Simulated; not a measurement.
# Zr (bcc type): how the settings move a single-point run

Question: which choices in the input matter for Zr (bcc type)?

Program: an electronic-structure code. Level of theory: reference: DFT, PBE, all-electron PAW with datasets made for the crystal, scalar-relativistic. These are calculated values, not measurements.

1 further run of the same task is left out (set aside as unsound or not needed).

## Step 1: The system as given

It takes space group Im-3m (No. 229, cubic). The conventional cell has a = 3.575 Å, b = 3.575 Å, c = 3.575 Å, α = 90.00°, β = 90.00°, γ = 90.00°. Around Zr (site symmetry m-3m) lie 8 Zr at 3.10 Å.

Coordinates:

```
CELL_PARAMETERS angstrom
-1.78744 1.78744 1.78744
1.78744 -1.78744 1.78744
1.78744 1.78744 -1.78744
ATOMIC_POSITIONS crystal
Zr 0.00000 0.00000 0.00000
```

## Step 2: Baseline

Contents of input.yaml:

```yaml
crystal:
  lattice:
    - [-1.7874363926, 1.7874363926, 1.7874363926]
    - [1.7874363926, -1.7874363926, 1.7874363926]
    - [1.7874363926, 1.7874363926, -1.7874363926]
  atoms:
    - { symbol: Zr, position: [0.0, 0.0, 0.0] }
kpoints:
  mp_grid: { grid: [16, 16, 16] }
scf:
  occupations: { method: fermi_dirac, width: 0.05 }
hamiltonian:
  xc: pbe
  pseudopotentials: { kind: all_electron, datasets: crystal, nuclear_model: point }
output:
  forces: true
  stress: true
  eigenvalues: true
  efg: { contact_densities: true }
```

Launch:

```
$ dft run input.yaml --threads 1 --pin off --max-ram 2048MiB --backend cpu --events-out ev --progress --plain --runs-dir out
```

Excerpt of the output:

```text
[...]
Basis set: ecut = 240 eV, 201 PW (Γ), exchange–correlation on 32×32×32 points (8 copies of the dense FFT grid, shifted against one another)
[...]
k-points: 145 of 4096
[...]
SCF iter   1: F=—  HF=-97928.266020 eV  |F-HF|=—  |Δ(HF+E_count)|=         —  Δρ=2.57e-2  dr2=2.07e-1  ethr=1.70e-3  ⟨swp⟩=2.8  Hψ=8614  notcnv=0
preconditioner: auto → none  [metal: Δε(μ)=0.011 eV  Ē_g=6.651 eV  σ=0.050 eV  W_gap=0.05  n_scr=0 (ndim 8)  ℏωp=15.5 eV  f_vac=0.000  D(μ)=1.89/eV (n_scr^D=18)]
[...]
SCF iter   2: F=—  HF=-97928.189067 eV  |F-HF|=—  |Δ(HF+E_count)|=   7.70e-2  Δρ=5.72e-3  dr2=5.31e-3  ethr=4.42e-5  ⟨swp⟩=2.1  Hψ=7662  notcnv=0  defer=5
[...]
SCF iter   5: F=—  HF=-97928.194087 eV  |F-HF|=—  |Δ(HF+E_count)|=   6.57e-6  Δρ=8.96e-5  dr2=1.23e-6  ethr=7.99e-8  ⟨swp⟩=3.0  Hψ=3768  notcnv=0  defer=1
SCF iter   6: F=-97928.194088 eV  HF=-97928.194088 eV  |F-HF|=4.03e-9  |Δ(HF+E_count)|=   7.52e-7  Δρ=3.73e-6  dr2=2.43e-9  ethr=1.02e-8  ⟨swp⟩=3.0  Hψ=2829  notcnv=0
[...]
SCF converged after 6 iterations
Free energy (F): -97928.194088 eV
[...]
E sigma→0 (E₀):  -97928.186247 eV
[...]
Fermi energy:    15.824194 eV
[...]
  P = ⅓ Tr σ = 0.0256 GPa (0.256 kbar)
[...]
```

Run time: 6.3 s. Hardware: 1 thread of Arm Neoverse V1, shared host; peak memory 0.33 GiB.

## Step 3: Variant: n_extra_bands 4, xc_grid 4

Changes to input.yaml since step 2:

```diff
@@ -11,2 +11,3 @@
   occupations: { method: fermi_dirac, width: 0.05 }
+  n_extra_bands: 4
 hamiltonian:
@@ -19 +20,3 @@
   efg: { contact_densities: true }
+basis:
+  xc_grid: 4
```

Launch:

```
$ dft run input.yaml --threads 1 --pin off --max-ram 2048MiB --backend cpu --events-out ev --progress --plain --runs-dir out
```

Output (excerpt; [...] marks lines left out):

```text
[...]
scf.n_extra_bands = 4 over 6 filled bands (N_el = 12.0): the run solves 10 bands
Zr: output.efg is read without spin–orbit coupling, which moves field gradients at and beside such atoms by some per cent and up to a factor of two; PAW files take it under magnetization.noncollinear and magnetization.spin_orbit
[...]
Pseudopotentials: kind: all_electron
Pseudopotential: Zr, paw, valence charge 12, recommended cutoff 240 eV (normal), Koelling and Harmon's equation, point nucleus
Functional definition: PBE
[...]
Crystal: 1 atoms, lattice volume = 22.843 Å³
Basis set: ecut = 240 eV, 201 PW (Γ), exchange–correlation on 64×64×64 points (64 copies of the dense FFT grid, shifted against one another)
Bands: 10, of which v1, the nominal top of the filled ones, is band 6 counted from 1 (5 counted from 0)
Symmetry: 48 space group operations
Space group: Im-3m (ITA 229), of the structure as read, at distance tolerance 2.8e-5 Å
k-points: 145 of 4096
[...]
SCF iter   1: F=—  HF=-97928.266000 eV  |F-HF|=—  |Δ(HF+E_count)|=         —  Δρ=2.57e-2  dr2=2.07e-1  ethr=1.70e-3  ⟨swp⟩=2.5  Hψ=7679  notcnv=0
[...]
SCF iter   6: F=-97928.194088 eV  HF=-97928.194088 eV  |F-HF|=7.28e-9  |Δ(HF+E_count)|=   7.38e-7  Δρ=4.95e-6  dr2=6.66e-9  ethr=1.19e-8  ⟨swp⟩=3.0  Hψ=2720  notcnv=0
[...]
SCF converged after 6 iterations
Free energy (F): -97928.194088 eV
[...]
E sigma→0 (E₀):  -97928.186247 eV
Entropy (-TS):   -0.015681 eV (-15.681 meV/atom)
Past the cutoff: the bands carry plane waves up to 1.75 times it, of which those up to 1.5 times it add -0.000282 eV an atom, each by itself; the spheres take 0.000180 eV an atom off the energy for waves past 1.75 times it
By the cutoff:   a pressure is off by up to 0.006 GPa (1.2 times the spheres' own share and the shells' term, over an atom's volume, and 0.004 GPa: a bound that held against runs at twice the plane waves)
Past the cutoffs: a stress includes 0.0009 GPa for waves and charges beyond them, in addition to the slope of what the spheres take
In the spheres:  the bands' charges fall short by 3.3e-6 e at most (sound up to 1e-3)
Fermi energy:    15.824213 eV
[...]
  The terms above E_closure are by the made datasets' own strengths, without shells solved beside the bands.
--- Forces (eV/Å), atoms counted from 1 ---
  atom   1  Zr     0.00000000    -0.00000000     0.00000000
[...]
--- Stress (GPa, compression-positive) ---
        0.025673      -0.000000       0.000000
        0.000000       0.025673      -0.000000
        0.000000       0.000000       0.025673
  P = ⅓ Tr σ = 0.0257 GPa (0.257 kbar)
--- PAW observables at the nuclei: V_zz in 10²¹ V/m², potentials from the cell's mean, atoms counted from 1 ---
  atom   1  Zr V_zz =    -0.000000   η = 0.0000   by run symmetry: forbidden
            electrostatic potential = -5928.785220 V   contact ρ = 508649.602187 e/Å³
--- Band table (eV; the first three rows and the last of 145) ---
  k-point 0: bands = ["-32.6127", "-10.1036", "-10.1036", "-10.1036", "10.4386", "16.9618", "16.9618", "16.9618"]
[...]
```

Wall time 5.5 s (1 thread of Arm Neoverse V1, shared host); peak memory 0.33 GiB.

The changed input (band count and numerical grids) leaves the energy the same to the digits printed.

## Step 4: Comparison

```tsv
run	ending	energy change	pressure (GPa)	gap (eV)	force (eV/Å)	cycles	time
reference	converged	0	0.0	0.00	0.00	6	6.3 s
1: n_extra_bands 4, xc_grid 4	converged	0.0 meV/atom	0.0	0.00	0.00	6	5.5 s
```

Residual by cycle in the longest SCF loop of each run; runs are numbered as in the table. The quantity is the density residual dr2, in eV.

```tsv
cycle	reference	run 1
1	0.207	0.207
2	0.00531	0.00532
3	5.4e-4	5.4e-4
4	9.6e-6	8.7e-6
5	1.2e-6	1.4e-6
6	2.4e-9	6.7e-9
```

The changed input (band count and numerical grids) leaves the energy the same to the digits printed.
